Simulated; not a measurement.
# Nudged elastic band run: C$_{2}$H$_{4}$N$_{2}$O$_{2}$

Input file:

```yaml
crystal:
  periodic: [false, false, false]
  atoms:
    - { symbol: "N", position_ang: [-0.727781, -1.100397, -0.071297] }
    - { symbol: C, position_ang: [0.169814, -0.396497, 0.596339] }
    - { symbol: O, position_ang: [0.623653, -0.906568, 1.729877] }
    - { symbol: "N", position_ang: [0.647569, 0.776958, 0.217866] }
    - { symbol: C, position_ang: [0.185443, 1.297974, -0.937713] }
    - { symbol: O, position_ang: [-0.651314, 0.797577, -1.704957] }
    - { symbol: H, position_ang: [-1.055909, -2.003246, 0.279263] }
    - { symbol: H, position_ang: [-1.009062, -0.580157, -0.961979] }
    - { symbol: H, position_ang: [1.266447, -0.231995, 2.051668] }
    - { symbol: H, position_ang: [0.63404, 2.29525, -1.196067] }
basis:
  gaussian: { orbitals: def2-SVP }
hamiltonian:
  xc: lda
neb:
  order_check: false
  images: 7
  f_tol: 0.03
  max_iterations: 60
  spring: 20.0
  final_atoms:
    - { symbol: "N", position_ang: [-0.68823413, -1.00157131, -0.11193655] }
    - { symbol: C, position_ang: [0.20945557, -0.40201548, 0.66310504] }
    - { symbol: O, position_ang: [0.52498818, -1.05575835, 1.76863036] }
    - { symbol: "N", position_ang: [0.82841922, 0.74673152, 0.46100604] }
    - { symbol: C, position_ang: [0.67480034, 1.57954076, -0.57722507] }
    - { symbol: O, position_ang: [-0.3076801, 1.1301084, -1.42256537] }
    - { symbol: H, position_ang: [-1.06958646, -1.91727562, 0.14185006] }
    - { symbol: H, position_ang: [-0.9435688, -0.46526695, -0.95926913] }
    - { symbol: H, position_ang: [1.19906163, -0.45795651, 2.1783238] }
    - { symbol: H, position_ang: [-0.34475544, 1.79236253, -2.13891919] }
  initial_path:
    images:
      - { positions_ang: [[-0.727781, -1.100397, -0.071297], [0.169814, -0.396497, 0.596339], [0.623653, -0.906568, 1.729877], [0.647569, 0.776958, 0.217866], [0.185443, 1.297974, -0.937713], [-0.651314, 0.797577, -1.704957], [-1.055909, -2.003246, 0.279263], [-1.009062, -0.580157, -0.961979], [1.266447, -0.231995, 2.051668], [0.63404, 2.29525, -1.196067]] }
      - { positions_ang: [[-0.6731864, -1.1354505, -0.10003513], [0.18646461, -0.39950778, 0.58519454], [0.59372859, -0.93058586, 1.72103427], [0.68719333, 0.77383333, 0.25647106], [0.24134199, 1.3232325, -0.90576295], [-0.63306491, 0.90024156, -1.65226483], [-1.05853299, -1.96727365, 0.29509571], [-1.01985852, -0.601961, -0.94668222], [1.23056283, -0.27263847, 2.10062642], [0.52825149, 2.25900889, -1.35067686]] }
      - { positions_ang: [[-0.6185918, -1.170504, -0.12877326], [0.20311522, -0.40251856, 0.57405009], [0.56380417, -0.95460373, 1.71219153], [0.72681766, 0.77070865, 0.29507612], [0.29724098, 1.348491, -0.87381291], [-0.61481582, 1.00290612, -1.59957266], [-1.06115698, -1.9313013, 0.31092841], [-1.03065505, -0.62376501, -0.93138544], [1.19467866, -0.31328195, 2.14958483], [0.42246297, 2.22276777, -1.50528673]] }
      - { positions_ang: [[-0.56399721, -1.2055575, -0.15751138], [0.21976583, -0.40552934, 0.56290563], [0.53387976, -0.97862159, 1.7033488], [0.76644199, 0.76758398, 0.33368118], [0.35313996, 1.3737495, -0.84186286], [-0.59656673, 1.10557068, -1.54688048], [-1.06378097, -1.89532895, 0.32676112], [-1.04145157, -0.64556901, -0.91608866], [1.15879449, -0.35392542, 2.19854325], [0.31667446, 2.18652666, -1.65989659]] }
      - { positions_ang: [[-0.50940261, -1.240611, -0.18624951], [0.23641643, -0.40854012, 0.55176117], [0.50395535, -1.00263946, 1.69450606], [0.80606632, 0.76445931, 0.37228624], [0.40903895, 1.399008, -0.80991281], [-0.57831765, 1.20823523, -1.49418831], [-1.06640497, -1.8593566, 0.34259383], [-1.0522481, -0.66737302, -0.90079189], [1.12291032, -0.39456889, 2.24750167], [0.21088595, 2.15028554, -1.81450646]] }
      - { positions_ang: [[-0.55411049, -1.18085108, -0.16767127], [0.22967622, -0.40690896, 0.57959714], [0.50921356, -1.01591918, 1.71303714], [0.81165454, 0.76002736, 0.39446619], [0.4754793, 1.44414119, -0.75174088], [-0.51065826, 1.18870353, -1.47628258], [-1.06720034, -1.87383636, 0.29240789], [-1.02507828, -0.6168465, -0.9154112], [1.14194815, -0.4104158, 2.2302072], [0.0719756, 2.06080479, -1.89560964]] }
      - { positions_ang: [[-0.59881837, -1.12109116, -0.14909303], [0.222936, -0.4052778, 0.60743311], [0.51447177, -1.0291989, 1.73156821], [0.81724277, 0.75559541, 0.41664614], [0.54191964, 1.48927438, -0.69356894], [-0.44299887, 1.16917182, -1.45837684], [-1.06799571, -1.88831611, 0.24222195], [-0.99790845, -0.56631998, -0.93003051], [1.16098597, -0.4262627, 2.21291273], [-0.06693474, 1.97132404, -1.97671282]] }
      - { positions_ang: [[-0.64352625, -1.06133123, -0.13051479], [0.21619579, -0.40364664, 0.63526908], [0.51972997, -1.04247862, 1.75009929], [0.82283099, 0.75116347, 0.43882609], [0.60835999, 1.53440757, -0.635397], [-0.37533949, 1.14964011, -1.4404711], [-1.06879109, -1.90279587, 0.192036], [-0.97073863, -0.51579347, -0.94464982], [1.1800238, -0.44210961, 2.19561827], [-0.20584509, 1.88184329, -2.05781601]] }
      - { positions_ang: [[-0.68823413, -1.00157131, -0.11193655], [0.20945557, -0.40201548, 0.66310504], [0.52498818, -1.05575835, 1.76863036], [0.82841922, 0.74673152, 0.46100604], [0.67480034, 1.57954076, -0.57722507], [-0.3076801, 1.1301084, -1.42256537], [-1.06958646, -1.91727562, 0.14185006], [-0.9435688, -0.46526695, -0.95926913], [1.19906163, -0.45795651, 2.1783238], [-0.34475544, 1.79236253, -2.13891919]] }
```

Run as:

```bash
$ dft run input.yaml --threads 2 --pin off --max-ram 3072MiB --backend cpu --events-out ev --progress --plain --runs-dir out
```

Output, in part (warnings, iteration lines, the closing report on the highest movable image, with atoms numbered from 0):

```
NEB end point (image 0): max|allowed force component| = 1.299e-2 eV/Å (the criterion of neb.relax_end_points is 1.000e-2)
NEB end point (image 8): max|allowed force component| = 1.290e-2 eV/Å (the criterion of neb.relax_end_points is 1.000e-2)
NEB iter   1: max|band force component| = 6.137e0 eV/Å  barrier→ = 4.0845 eV  barrier← = 1.4938 eV  Δτ_max = 0.1308 Å  (278 SCF iters)
NEB iter   2: max|band force component| = 1.903e0 eV/Å  barrier→ = 3.5747 eV  barrier← = 0.9840 eV  Δτ_max = 0.1914 Å  (241 SCF iters)
NEB iter   3: max|band force component| = 2.526e0 eV/Å  barrier→ = 3.4174 eV  barrier← = 0.8267 eV  Δτ_max = 0.0995 Å  (253 SCF iters)
NEB iter   4: max|band force component| = 7.092e-1 eV/Å  barrier→ = 3.4057 eV  barrier← = 0.8150 eV  Δτ_max = 0.0699 Å  (229 SCF iters)
NEB iter   5: max|band force component| = 4.405e-1 eV/Å  barrier→ = 3.3915 eV  barrier← = 0.8008 eV  CI = image 5  Δτ_max = 0.0765 Å  (221 SCF iters)
NEB iter   6: max|band force component| = 4.342e-1 eV/Å  barrier→ = 3.3871 eV  barrier← = 0.7964 eV  CI = image 5  Δτ_max = 0.0253 Å  (223 SCF iters)
NEB iter   7: max|band force component| = 1.661e-1 eV/Å  barrier→ = 3.3826 eV  barrier← = 0.7919 eV  CI = image 5  Δτ_max = 0.0114 Å  (225 SCF iters)
NEB iter   8: max|band force component| = 4.898e-2 eV/Å  barrier→ = 3.3820 eV  barrier← = 0.7913 eV  CI = image 5  Δτ_max = 0.0240 Å  (231 SCF iters)
NEB iter   9: max|band force component| = 7.917e-2 eV/Å  barrier→ = 3.3814 eV  barrier← = 0.7907 eV  CI = image 5  Δτ_max = 0.0046 Å  (225 SCF iters)
NEB iter  10: max|band force component| = 3.516e-2 eV/Å  barrier→ = 3.3814 eV  barrier← = 0.7907 eV  CI = image 5  Δτ_max = 0.0026 Å  (236 SCF iters)
NEB iter  11: max|band force component| = 3.623e-2 eV/Å  barrier→ = 3.3813 eV  barrier← = 0.7906 eV  CI = image 5  Δτ_max = 0.0013 Å  (240 SCF iters)
NEB iter  12: max|band force component| = 5.927e-3 eV/Å  barrier→ = 3.3813 eV  barrier← = 0.7906 eV  CI = image 5  Δτ_max = 0.0000 Å  (452 SCF iters)
Total energy: -9131.46322526 eV, -335.5750840002 hartree
Atom 0 at    -0.699427    -1.031722    -0.097168 Å, force     0.001019     0.002683     0.000638 eV/Å
Atom 1 at     0.199176    -0.400797     0.646573 Å, force     0.000985    -0.000339    -0.000595 eV/Å
Atom 2 at     0.565469    -1.019003     1.755899 Å, force    -0.000913    -0.000160     0.000685 eV/Å
Atom 3 at     0.761352     0.770928     0.396270 Å, force     0.000361    -0.000047     0.000010 eV/Å
Atom 4 at     0.463791     1.475403    -0.692074 Å, force    -0.000620    -0.000389    -0.000467 eV/Å
Atom 5 at    -0.438198     0.992969    -1.580553 Å, force     0.000003     0.001166     0.000040 eV/Å
Atom 6 at    -1.068651    -1.940606     0.197897 Å, force    -0.000333    -0.001097    -0.000993 eV/Å
Atom 7 at    -0.965692    -0.515451    -0.966226 Å, force    -0.001000    -0.001606     0.000224 eV/Å
Atom 8 at     1.222770    -0.400711     2.155983 Å, force     0.000242     0.000408    -0.000003 eV/Å
Atom 9 at     0.042309     2.017891    -1.813600 Å, force     0.000257    -0.000619     0.000460 eV/Å
Dipole moment:    -0.263624    -0.641152     0.203010 e Å
```

The run converged. Neighbouring images differ by up to 1.3 eV, so the band resolves the path poorly. Another band between the same ends (7 images) ends at a top of the same energy, where a vibrational analysis finds 1 clearly imaginary mode. The orbitals stay closed-shell, which can raise the energy where a bond breaks towards radicals; this wasn't checked here.

Final band (atoms are numbered from 1 in the order of the input):

```json
{"image": "0", "path coordinate (Å)": "0.00", "energy (eV)": "0.00", "C5–H10 (Å)": "1.12", "O6–H10 (Å)": "2.04"}
{"image": "1", "path coordinate (Å)": "0.25", "energy (eV)": "0.08", "C5–H10 (Å)": "1.12", "O6–H10 (Å)": "1.97"}
{"image": "2", "path coordinate (Å)": "0.50", "energy (eV)": "0.53", "C5–H10 (Å)": "1.12", "O6–H10 (Å)": "1.82"}
{"image": "3", "path coordinate (Å)": "0.74", "energy (eV)": "1.53", "C5–H10 (Å)": "1.13", "O6–H10 (Å)": "1.61"}
{"image": "4", "path coordinate (Å)": "0.99", "energy (eV)": "2.79", "C5–H10 (Å)": "1.19", "O6–H10 (Å)": "1.39"}
{"image": "5", "path coordinate (Å)": "1.24", "energy (eV)": "3.38", "C5–H10 (Å)": "1.32", "O6–H10 (Å)": "1.16"}
{"image": "6", "path coordinate (Å)": "1.48", "energy (eV)": "3.05", "C5–H10 (Å)": "1.52", "O6–H10 (Å)": "1.01"}
{"image": "7", "path coordinate (Å)": "1.73", "energy (eV)": "2.68", "C5–H10 (Å)": "1.74", "O6–H10 (Å)": "0.98"}
{"image": "8", "path coordinate (Å)": "1.97", "energy (eV)": "2.59", "C5–H10 (Å)": "1.88", "O6–H10 (Å)": "0.98"}
```

Time of the run: 2.7 min on 2 threads of Arm Neoverse N1 (shared host), peak memory 0.13 GiB.
